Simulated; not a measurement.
The gradient vanishes at this geometry of hydrogen isocyanide (point group C∞v).

```xyz
3

C      1.0946     0.1681    -0.0130
N     -0.0552    -0.0086     0.0004
H     -1.0394    -0.1596     0.0125
```
Charge 0, spin multiplicity 1.

A frequency calculation with r2SCANh/def2-TZVP, unrestricted follows. What does it show?

Minimum. Vibrational wavenumbers (cm⁻¹): 480, 480, 2119, 3826. No other multiplicity that converged ends lower. At this point <S²> = 0.00.
